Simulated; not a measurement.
Relaxation of C₂H₃NO (7 atoms, charge 0, multiplicity 1), to a largest force component of 0.02 eV/Å in at most 50 steps.

These are results of RKS B3LYP/cc-pVDZ, not measurements.

```xyz
7
Properties=species:S:1:pos:R:3:forces:R:3
O -0.455 1.059 -0.811 0.35 -0.29 -0.06
C -0.199 0.226 0.262 -2.05 0.87 -0.52
C 0.888 -0.726 0.171 5.10 0.38 0.15
N -0.248 -1.251 0.059 -1.65 -1.74 -0.09
H -1.387 1.004 -1.056 -0.25 0.12 0.17
H -0.533 0.600 1.227 -0.37 -0.08 0.32
H -0.324 -2.276 -0.095 -1.13 0.73 0.03
```

Question: Where does it end, and by what steps?

Answer: The forces met the threshold. After 7 steps the energy has fallen by 0.610 eV; C3 moved furthest, 0.22 Å.

```
step  energy less start (eV)  largest force component (eV/Å)  accepted
   0                  0.0000                           5.100       yes
   1                 -0.3055                           1.821       yes
   2                 -0.4839                           1.841       yes
   3                 -0.5468                           1.288       yes
   4                 -0.6050                           0.435       yes
   5                 -0.6093                           0.096       yes
   6                 -0.6098                           0.036       yes
   7                 -0.6098                           0.009       yes
```

```xyz
7
Properties=species:S:1:pos:R:3
O -0.479 0.899 -0.922
C -0.226 0.153 0.221
C 1.092 -0.690 0.229
N -0.077 -1.255 0.103
H -1.414 1.151 -0.923
H -0.653 0.540 1.155
H -0.500 -2.163 -0.105
```

The run took 20 s on 1 thread of Arm Neoverse V1, with other jobs on the host, peak memory 0.14 GiB.
